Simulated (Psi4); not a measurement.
# MgHF (SMILES [F][MgH]): BLYP/def2-TZVPPD

Aim: the vertical ionisation energy of MgHF at BLYP/def2-TZVPPD, from 2 runs. 

Program for the calculation: Psi4 1.11.

3 further runs of the same task are left out: 1 that didn't finish, 2 set aside as unsound or not needed.

## Step 1: The structure to begin with

MgHF: 3 atoms, total charge 0, spin state singlet. As SMILES, `[F][MgH]`. The shape is that of a PBE0-D4/def2-TZVP optimisation.

Bond lengths: F1–Mg2 1.756 Å, Mg2–H3 1.687 Å. Angles: F1–Mg2–H3 180.0°.

## Step 2: The energy at BLYP/def2-TZVPPD

Input file input.inp:

```
memory 1600 MB

molecule m {
  0 1
  F     -1.378600     0.792200    -0.675100
  Mg     0.014500    -0.032400     0.004400
  H      1.353200    -0.824800     0.657400
  symmetry c1
  no_reorient
  no_com
}

set {
  puream true
  e_convergence 1e-09
  d_convergence 1e-08
  scf_type pk
  dft_radial_points 99
  dft_spherical_points 590
}

result, w = energy("blyp/def2-TZVPPD", return_wfn=True)
```

Run with:

```console
$ psi4 -n 1 input.inp input.out
```

input.out (excerpt; [...] marks lines left out):

```text
[...]
  Running in c1 symmetry.
[...]
  Nuclear repulsion =   37.699329891020298
[...]
  Multiplicity = 1
[...]
  Nalpha       = 11
  Nbeta        = 11
[...]
    Number of basis functions: 92
[...]
   @RKS iter   1:  -300.42571397175584   -3.83287e-01   8.10063e-03 DIIS/ADIIS
[...]
   @RKS iter  11:  -300.61761564128886   -2.95586e-12   6.62605e-10 DIIS
[...]
    Orbital Energies [Eh]
    ---------------------
    Doubly Occupied:
       1A    -46.293459     2A    -24.197978     3A     -2.941272
       4A     -1.742015     5A     -1.742015     6A     -1.733332
       7A     -0.970758     8A     -0.319947     9A     -0.292733
      10A     -0.292733    11A     -0.257710
[...]
  @RKS Final Energy:  -300.61761564128886
   => Energetics <=
    Nuclear Repulsion Energy =             37.6993298910202981
    One-Electron Energy =                -495.4650486032672916
    Two-Electron Energy =                 184.5143223181060534
    DFT Exchange-Correlation Energy =     -27.3662192471478996
    Empirical Dispersion Energy =           0.0000000000000000
    VV10 Nonlocal Energy =                  0.0000000000000000
    Total Energy =                       -300.6176156412888645
[...]
 Multipole Moments:
 ------------------------------------------------------------------------------------
     Multipole            Electronic (a.u.)      Nuclear  (a.u.)        Total (a.u.)
 ------------------------------------------------------------------------------------
 L = 1.  Multiply by 2.5417464519 to convert [e a0] to [Debye]
 Dipole X            :         21.0210637          -20.5605982            0.4604655
 Dipole Y            :        -11.4525550           11.1799977           -0.2725573
 Dipole Z            :         10.3642702          -10.1397035            0.2245667
 Magnitude           :                                                    0.5802983
[...]
```

It took 8.4 s on 1 thread of AMD EPYC 7R43 (Zen 3), shared host; peak memory 0.7 GiB.

## Step 3: The doublet cation: energy and forces at UBLYP/def2-TZVPPD

Input file fhmg.py:

```python
import psi4

psi4.set_memory('1600 MB')
psi4.set_num_threads(1)
psi4.set_output_file('run.log', False)

m = psi4.geometry("""
1 2
F     -1.378600     0.792200    -0.675100
Mg     0.014500    -0.032400     0.004400
H      1.353200    -0.824800     0.657400
symmetry c1
no_reorient
no_com
""")

options = {'basis': 'def2-TZVPPD', 'reference': 'uks', 'puream': True, 'e_convergence': 1e-09, 'd_convergence': 1e-08, 'scf_type': 'pk', 'dft_radial_points': 99, 'dft_spherical_points': 590, 'maxiter': 200}
psi4.set_options(options)

e, wfn = psi4.gradient('blyp', molecule=m, return_wfn=True)
print('gradient / Eh bohr^-1')
print(e.np.round(6))
print(f'energy = {wfn.energy():.10f} Eh')
for k, v in sorted(psi4.core.scalar_variables().items()):
    print(f'{k:45s} {v:18.10f}')
```

Run with:

```console
$ python fhmg.py
```

run.log (excerpt; [...] marks lines left out):

```text
[...]
  Running in c1 symmetry.
[...]
  Nuclear repulsion =   37.699329891020298
[...]
  Multiplicity = 2
[...]
  Nalpha       = 11
  Nbeta        = 10
[...]
    Number of basis functions: 92
[...]
   @UKS iter   1:  -300.03905115008899    3.37625e-03   7.87221e-03 DIIS/ADIIS
[...]
   @UKS iter  19:  -300.22154016657845    8.03766e-11   7.50376e-09 DIIS
[...]
   @S^2 Observed:                7.565311938E-01
[...]
  @UKS Final Energy:  -300.22154016657845
   => Energetics <=
    Nuclear Repulsion Energy =             37.6993298910202981
    One-Electron Energy =                -489.0310953959387348
    Two-Electron Energy =                 178.1995735987777039
    DFT Exchange-Correlation Energy =     -27.0893482604377240
    Empirical Dispersion Energy =           0.0000000000000000
    VV10 Nonlocal Energy =                  0.0000000000000000
    Total Energy =                       -300.2215401665784498
[...]
 Multipole Moments:
 ------------------------------------------------------------------------------------
     Multipole            Electronic (a.u.)      Nuclear  (a.u.)        Total (a.u.)
 ------------------------------------------------------------------------------------
 L = 1.  Multiply by 2.5417464519 to convert [e a0] to [Debye]
 Dipole X            :         21.8379722          -20.5605982            1.2773741
 Dipole Y            :        -11.9811056           11.1799977           -0.8011079
 Dipole Z            :         10.7577101          -10.1397035            0.6180067
 Magnitude           :                                                    1.6295369
[...]
  -Total Gradient:
     Atom            X                  Y                   Z
    ------   -----------------  -----------------  -----------------
       1        0.000966914866    -0.000572335191     0.000471761334
       2        0.024224098354    -0.014338664559     0.011815934947
       3       -0.025180219513     0.014904610773    -0.012282431703
[...]
```

The script printed:

```text
gradient / Eh bohr^-1
[[ 0.000967 -0.000572  0.000472]
 [ 0.024224 -0.014339  0.011816]
 [-0.02518   0.014905 -0.012282]]
energy = -300.2215401666 Eh
CURRENT ENERGY                                   -300.2215401666
CURRENT REFERENCE ENERGY                         -300.2215401666
DD SOLVATION ENERGY                                 0.0000000000
DFT FUNCTIONAL TOTAL ENERGY                      -300.2215401666
DFT TOTAL ENERGY                                 -300.2215401666
DFT VV10 ENERGY                                     0.0000000000
DFT XC ENERGY                                     -27.0893482604
GRID ELECTRONS ALPHA                               11.0000001401
GRID ELECTRONS BETA                                10.0000001305
GRID ELECTRONS TOTAL                               21.0000002706
NUCLEAR REPULSION ENERGY                           37.6993298910
ONE-ELECTRON ENERGY                              -489.0310953959
PCM POLARIZATION ENERGY                             0.0000000000
PE ENERGY                                           0.0000000000
SCF ITERATION ENERGY                             -300.2215401666
SCF ITERATIONS                                     19.0000000000
SCF TOTAL ENERGY                                 -300.2215401666
TWO-ELECTRON ENERGY                               178.1995735988
XC GRID RADIAL POINTS                              99.0000000000
XC GRID SPHERICAL POINTS                          590.0000000000
XC GRID TOTAL POINTS                           169707.0000000000
```

Run time: 20 s. Hardware: 1 thread of AMD EPYC 7R43 (Zen 3), shared host; peak memory 0.7 GiB.

## Step 4: Outcome

At BLYP/def2-TZVPPD:

| quantity | value |
| --- | --- |
| singlet MgHF: total energy | -300.61762 Eh |
| singlet MgHF: dipole moment | 1.47 D |
| singlet MgHF: HOMO energy | -7.01 eV |
| singlet MgHF: LUMO energy | -1.71 eV |
| singlet MgHF: HOMO–LUMO gap | 5.30 eV |
| doublet cation: total energy | -300.22154 Eh |
| doublet cation: HOMO energy (highest over α and β) | -14.56 eV |
| doublet cation: LUMO energy (lowest over α and β) | -14.49 eV |
| doublet cation: ⟨S²⟩ | 0.757 |
| doublet cation: largest force on an atom | 1.632 eV/Å |
| vertical ionisation energy (to the doublet cation) | 10.778 eV |

**Reading.** Removing an electron at fixed nuclei costs 10.78 eV (249 kcal/mol). −ε(HOMO) before ionisation, 7.01 eV, is 3.77 eV below this ionisation energy.
